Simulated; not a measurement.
# C2H2O2S: the cost of one run

Method: the settings change from run to run; program: unnamed code, Gaussian basis.

**1. The relaxed structure**

The structure was relaxed beforehand with PBE0-D4 in a triple-zeta def2 set.

7 atoms, charge 0, spin multiplicity 1.

Atoms are counted from 1 here; the program's logs count them from 0.

Bond lengths: O1–C2 1.286 Å, O1–H6 0.983 Å, C2–C3 1.444 Å, C3–O4 1.323 Å, C3–S5 1.637 Å, O4–H7 0.969 Å. Angles: C2–O1–H6 113.1°, O1–C2–C3 117.8°, C2–C3–O4 115.8°, C2–C3–S5 116.9°, O4–C3–S5 126.7°, C3–O4–H7 107.6°.

Coordinates:

```xyz
7

O    -1.4136    0.5250    1.1774
C    -0.1784    0.7490    0.9001
C     0.3962    0.0488   -0.2241
O     1.4503   -0.7044    0.0432
S    -0.1857    0.4267   -1.7072
H    -1.8346   -0.1208    0.5673
H     1.8269   -0.9925   -0.8024
```

**2. PBE-QIDH/cc-pVTZ**

Set apart from the defaults: the search for lower states set to light.

in.yaml

```yaml
crystal:
  periodic: [false, false, false]
  atoms:
    - {symbol: O, position_ang: [-1.413619, 0.525020, 1.177382]}
    - {symbol: C, position_ang: [-0.178421, 0.749000, 0.900139]}
    - {symbol: C, position_ang: [0.396248, 0.048796, -0.224095]}
    - {symbol: O, position_ang: [1.450336, -0.704384, 0.043215]}
    - {symbol: S, position_ang: [-0.185744, 0.426733, -1.707231]}
    - {symbol: H, position_ang: [-1.834557, -0.120786, 0.567292]}
    - {symbol: H, position_ang: [1.826858, -0.992477, -0.802402]}
basis:
  gaussian: {orbitals: cc-pVTZ}
hamiltonian: {xc: {name: PBE-QIDH}}
scf: {lower_state_search: light}
output: {forces: true}
```

The run is started by

```bash
dft run in.yaml --threads 2 --pin off --events-out ev --progress --plain --max-ram 4352MiB
```

What time and memory should one allow on 2 threads of Arm Neoverse V1, shared host?

About 16 s, with a peak of 0.57 GiB.
